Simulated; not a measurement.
# C₂H₂ClNS: how energies converge with the basis set

How large a basis does C₂H₂ClNS need? Two functionals are run in growing sets.

The runs use an electronic-structure code, Gaussian basis; one geometry, several basis sets.

Levels to be run: PBE0-D4/def2-SVP; ωB97M-V/def2-SVP; PBE0-D4/def2-QZVPP; ωB97M-V/def2-QZVPP; the functionals' def2-TZVPP values are taken from earlier runs.

### Step 1. Structure used throughout

An earlier PBE0-D4 in a triple-zeta def2 set relaxation fixed the geometry.

SMILES `N=C=C(S)Cl`, 7 atoms, charge 0, spin multiplicity 1.

Atoms are counted from 1 here; the program's logs count them from 0.

Bond lengths: N1–C2 1.213 Å, N1–H6 1.018 Å, C2–C3 1.313 Å, C3–S4 1.740 Å, C3–Cl5 1.735 Å, S4–H7 1.349 Å. Angles: C2–N1–H6 117.6°, N1–C2–C3 174.0°, C2–C3–S4 119.3°, C2–C3–Cl5 118.8°, S4–C3–Cl5 121.7°, C3–S4–H7 97.9°.

### Step 2. PBE0-D4 in def2-SVP

The input, in.yaml:

```yaml
crystal:
  periodic: [false, false, false]
  atoms:
    - {symbol: N, position_ang: [-0.447881, -0.511302, 1.831782]}
    - {symbol: C, position_ang: [-0.117505, -0.046791, 0.761460]}
    - {symbol: C, position_ang: [0.320685, 0.347129, -0.412099]}
    - {symbol: S, position_ang: [-0.521237, -0.156179, -1.849530]}
    - {symbol: Cl, position_ang: [1.665767, 1.441415, -0.478553]}
    - {symbol: H, position_ang: [-1.181885, -0.030262, 2.347915]}
    - {symbol: H, position_ang: [0.343254, -1.112110, -2.246676]}
basis:
  gaussian: {orbitals: def2-SVP}
hamiltonian: {xc: pbe0, dispersion: d4}
output: {orbitals: {seedname: orbitals}}
```

Run with:

```sh
dft run in.yaml --threads 2 --pin off --events-out ev --progress --plain --max-ram 4352MiB
```

After this run come: ωB97M-V in def2-SVP; PBE0-D4 in def2-QZVPP; ωB97M-V in def2-QZVPP.

Before running them: what should the planned runs give, taken together? Wanted: PBE0-D4: double and triple zeta above quadruple; ωB97M-V: double and triple zeta above quadruple.

**Answer**, as computed:

```
                                       quantity           value
PBE0-D4: double and triple zeta above quadruple  13.11, 0.89 eV
ωB97M-V: double and triple zeta above quadruple  13.12, 0.84 eV
```

In words: PBE0-D4 gains 12.22 eV from double to triple zeta, then 0.89 eV more. Total energies overstate the basis error of differences, where much of it tends to cancel.

Wall-clock times with 7 atoms in the input: PBE0-D4/def2-SVP single point, 1.4 s; PBE0-D4/def2-TZVPP single point, 4 s; wB97M-V/def2-SVP single point, 6.5 s; PBE0-D4/def2-QZVPP single point, 10 s; wB97M-V/def2-TZVPP single point, 15 s; wB97M-V/def2-QZVPP single point, 23 s. They ran on 2 threads of Arm Neoverse V1. Each time covers all that its run computed. The hosts were shared, and the program was a development build.
